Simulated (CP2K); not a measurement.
**CH8Si2 (SMILES [SiH3]C[SiH3]) at GFN2-xTB**

What is the energy change on altering one bond length of CH8Si2 at GFN2-xTB? 

The calculation is run with CP2K 2026.2.

7 further runs of the same task are left out: 2 that didn't finish, 5 set aside as unsound or not needed.

### Step 1. The structure to begin with

The species is CH8Si2 (11 atoms), meant as a singlet with charge 0. SMILES: `[SiH3]C[SiH3]`. The coordinates come from a PBE0-D4/def2-TZVP relaxation.

Bond lengths: Si1–C2 1.872 Å, C2–Si3 1.872 Å, Si1–H4 1.488 Å, Si1–H5 1.487 Å, Si1–H6 1.487 Å, C2–H7 1.095 Å, C2–H8 1.095 Å, Si3–H9 1.487 Å, Si3–H10 1.487 Å, Si3–H11 1.488 Å. Some angles: Si1–C2–Si3 114.4°, Si1–C2–H7 108.8°, Si1–C2–H8 108.8°, Si3–C2–H7 108.8°, Si3–C2–H8 108.8°, C2–Si1–H4 111.1°, C2–Si1–H5 110.2°, C2–Si1–H6 110.2°, C2–Si3–H9 110.2°, C2–Si3–H10 110.2°.

### Step 2. The energy at GFN2-xTB

Input file molecule.inp:

```
&GLOBAL
 PROJECT_NAME molecule
 RUN_TYPE ENERGY
 PRINT_LEVEL MEDIUM
&END

&FORCE_EVAL
 METHOD Quickstep
 &DFT
  # Quickstep
  &QS
   METHOD XTB
   EPS_DEFAULT 1.0E-10
   &XTB
    GFN_TYPE TBLITE
    &TBLITE
     METHOD GFN2
    &END
    CHECK_ATOMIC_CHARGES F
   &END
  &END
  # no periodic images
  &POISSON
   PERIODIC NONE
   POISSON_SOLVER ANALYTIC
  &END
  &SCF
   SCF_GUESS ATOMIC
   EPS_SCF 1.0E-07
   MAX_SCF 150
   ADDED_MOS 8
   &DIAGONALIZATION
    ALGORITHM STANDARD
   &END
   &MIXING
    METHOD DIRECT_P_MIXING
    ALPHA 0.4
   &END
   &SMEAR ON
    METHOD FERMI_DIRAC
    ELECTRONIC_TEMPERATURE [K] 300
   &END
  &END
  # extra output
  &PRINT
   &MOMENTS
    PERIODIC F
    REFERENCE COM
    MAX_MOMENT 1
   &END
   &MO ON
    ENERGIES T
    OCCUPATION_NUMBERS T
    NDIGITS 6
    &EACH
     QS_SCF 0
    &END
    ADD_LAST NUMERIC
   &END
   &HIRSHFELD OFF
   &END
  &END
 &END
 # structure
 &SUBSYS
  # vacuum box
  &CELL
   ABC 20.7 20.1 19.4
   PERIODIC NONE
  &END
  &COORD
   SCALED T
   Si   0.44772415   0.54950000   0.46696366
   C    0.48988068   0.46710398   0.46588479
   Si   0.56821498   0.46556667   0.51408995
   H    0.38604203   0.54661841   0.42769407
   H    0.48953430   0.60145025   0.43547397
   H    0.43299903   0.56950448   0.53909149
   H    0.45762174   0.42948308   0.48786005
   H    0.49890966   0.45280597   0.41226727
   H    0.55736812   0.48287861   0.58773273
   H    0.61395797   0.51477363   0.48413170
   H    0.59859565   0.39854975   0.51083582
  &END
 &END
&END
```

The run is started by

```console
$ OMP_NUM_THREADS=1 cp2k.psmp -i molecule.inp -o molecule.out
```

The program printed, shortened:

```text
CP2K| version string:                                       CP2K version 2026.2
[...]
 GLOBAL| Method name                                                        CP2K
[...]
 GLOBAL| Run type                                                         ENERGY
[...]
                             - Atoms:                                         11
[...]
                             - Spherical basis functions:                     30
[...]
 Number of electrons:                                                         20
[...]
  *** SCF run converged in    17 steps ***
[...]
  Fermi energy:                                                -0.21977677662748
[...]
 TB_DIPOLE| Moment [Debye]          0.00968792       0.02088627       0.01227416
 TB_DIPOLE| Derivative [a.u.]       0.00000000       0.00000000       0.00000000
[...]
 ENERGY| Total FORCE_EVAL ( QS ) energy [hartree]             -9.663620005140391
[...]
```

It took 0.2 s on 1 thread of Arm Neoverse V2, shared host.

### Step 3. The distorted shape at the same level

Input file gas.inp:

```
&GLOBAL
  PROJECT gas
  RUN_TYPE ENERGY
  PRINT_LEVEL MEDIUM
&END

&FORCE_EVAL
  METHOD QS
  &DFT
    ! Quickstep
    &QS
      METHOD XTB
      EPS_DEFAULT 1.0E-10
      &XTB
        GFN_TYPE TBLITE
        &TBLITE
          METHOD GFN2
        &END
        CHECK_ATOMIC_CHARGES F
      &END
    &END
    &POISSON
      PERIODIC NONE
      POISSON_SOLVER ANALYTIC
    &END
    &SCF
      SCF_GUESS ATOMIC
      EPS_SCF 1.0E-07
      MAX_SCF 150
      ADDED_MOS 8
      &DIAGONALIZATION
        ALGORITHM STANDARD
      &END
      &MIXING
        METHOD DIRECT_P_MIXING
        ALPHA 0.4
      &END
      &SMEAR ON
        METHOD FERMI_DIRAC
        ELECTRONIC_TEMPERATURE [K] 300
      &END
    &END
    ! extra output
    &PRINT
      &MOMENTS
        PERIODIC F
        REFERENCE COM
        MAX_MOMENT 1
      &END
      &MO ON
        ENERGIES T
        OCCUPATION_NUMBERS T
        NDIGITS 6
        &EACH
          QS_SCF 0
        &END
        ADD_LAST NUMERIC
      &END
      &HIRSHFELD OFF
      &END
    &END
  &END
  ! atoms, cell and kinds
  &SUBSYS
    &CELL
      ABC 20.7 20.1 20.1
      PERIODIC NONE
    &END
    &COORD
      SCALED T
      Si   0.44772415   0.54950000   0.44981910
      C    0.48988068   0.46710398   0.44877781
      Si   0.56821498   0.46556667   0.49530418
      H    0.38604203   0.54661841   0.41191711
      H    0.48953430   0.60145025   0.41942607
      H    0.41532923   0.59350935   0.60297244
      H    0.45762174   0.42948308   0.46998776
      H    0.49890966   0.45280597   0.39702756
      H    0.55736812   0.48287861   0.56638229
      H    0.61395797   0.51477363   0.46638925
      H    0.59859565   0.39854975   0.49216338
    &END
  &END
&END
```

The run is started by

```console
$ OMP_NUM_THREADS=1 cp2k.psmp gas.inp > gas.out
```

The program printed, shortened:

```text
CP2K| version string:                                       CP2K version 2026.2
[...]
 GLOBAL| Method name                                                        CP2K
[...]
 GLOBAL| Run type                                                         ENERGY
[...]
 GENERATE| WARNING:: No connections detected for Hydrogen - Atom Nr:         6 !
 GENERATE|  Preliminary Number of Bonds generated:                             0
 GENERATE|  Achieved consistency in connectivity generation.
[...]
                             - Atoms:                                         11
[...]
                             - Spherical basis functions:                     30
[...]
 Number of electrons:                                                         20
[...]
  *** SCF run converged in    25 steps ***
[...]
  Fermi energy:                                                -0.31747601147360
[...]
 TB_DIPOLE| Moment [Debye]          1.50123363      -1.72903924      -4.09378136
 TB_DIPOLE| Derivative [a.u.]       0.00000000       0.00000000       0.00000000
[...]
 ENERGY| Total FORCE_EVAL ( QS ) energy [hartree]             -9.527290632109409
[...]
```

Wall time 0.24 s (1 thread of Arm Neoverse V2, shared host).

### Step 4. Outcome

At GFN2-xTB:

```
                                                          quantity          value
                                         first shape: total energy    -9.66362 Eh
            first shape: dipole moment (from atomic charges alone)         0.03 D
                                          first shape: HOMO energy      -10.76 eV
                                          first shape: LUMO energy       -5.08 eV
                                        first shape: HOMO–LUMO gap        5.68 eV
                                    first shape: dispersion energy  -17.70 kJ/mol
                                     distorted shape: total energy    -9.52729 Eh
        distorted shape: dipole moment (from atomic charges alone)         4.69 D
                                      distorted shape: HOMO energy       -8.97 eV
                                      distorted shape: LUMO energy       -8.30 eV
                                    distorted shape: HOMO–LUMO gap        0.67 eV
                                distorted shape: dispersion energy  -20.25 kJ/mol
energy change with the Si1–H6 bond stretched from 1.487 to 3.272 Å       3.710 eV
```

What this shows: One bond (distorted shape) is far stretched, which a spin-restricted single reference describes badly. With the Si1–H6 bond stretched from 1.487 to 3.272 Å the energy rises by 3.71 eV (86 kcal/mol). The first shape isn't relaxed at this level, so the change isn't measured from a minimum. A restricted reference can't describe the breaking bond well at this length. The dipole (distorted shape) comes from point charges on the atoms alone, without atomic dipoles, so it is partial.
